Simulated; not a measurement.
Relaxation of C₃H₆O₂ (11 atoms, charge 0, multiplicity 1), to a largest force component of 0.02 eV/Å in at most 50 steps.

The calculation used UKS LDA/6-31G.

```xyz
11
Properties=species:S:1:pos:R:3:forces:R:3
O -1.337 1.078 0.195 -1.09 1.37 -1.33
C -0.073 0.530 0.239 1.19 -2.66 0.44
C 0.019 -0.841 0.894 0.67 1.68 3.25
O 0.862 -1.361 -0.229 -1.35 -1.42 0.11
C 0.433 -0.214 -1.026 1.70 1.64 -0.33
H -1.289 1.917 -0.395 -0.35 -0.52 0.81
H 0.685 1.258 0.631 -0.05 0.26 -0.24
H 1.451 -2.070 0.133 0.40 0.50 -0.98
H -0.883 -1.367 1.101 -1.12 -0.75 -0.34
H 1.304 0.240 -1.472 0.78 0.44 -0.94
H -0.341 -0.448 -1.736 -0.78 -0.57 -0.46
```

Where does it end, and by what steps?

The run converged. The force dipped under the threshold on the way, but the program's further checks kept it going. Limits of this set-up: no polarisation functions. After 12 steps the energy has fallen by 1.674 eV; O4 moved furthest, 0.57 Å.

| step | energy less start (eV) | largest force component (eV/Å) | accepted |
| --- | --- | --- | --- |
| 0 | 0.0000 | 3.249 | yes |
| 1 | -0.7572 | 1.479 | yes |
| 2 | -1.1784 | 1.806 | yes |
| 3 | -1.4547 | 1.302 | yes |
| 4 | -1.6050 | 0.938 | yes |
| 5 | -1.6553 | 0.314 | yes |
| 6 | -1.6050 | 0.558 | no |
| 7 | -1.6718 | 0.069 | yes |
| 8 | -1.6728 | 0.050 | yes |
| 9 | -1.6734 | 0.019 | yes |
| 10 | -1.6739 | 0.061 | yes |
| 11 | -1.6740 | 0.031 | yes |
| 12 | -1.6742 | 0.014 | yes |

```xyz
11
Properties=species:S:1:pos:R:3
O -1.435 0.794 0.024
C -0.021 0.502 0.220
C 0.267 -0.667 1.123
O 0.377 -1.593 -0.419
C 0.565 -0.206 -0.990
H -1.559 1.732 -0.281
H 0.516 1.430 0.514
H 1.239 -2.062 -0.292
H -0.696 -1.065 1.526
H 1.632 -0.010 -1.189
H -0.052 -0.135 -1.899
```

Whether the end is a true minimum wasn't checked by a vibrational analysis.

Run time: 51 s on 1 thread of AMD EPYC (Zen 3) (shared host), peak memory 0.14 GiB.
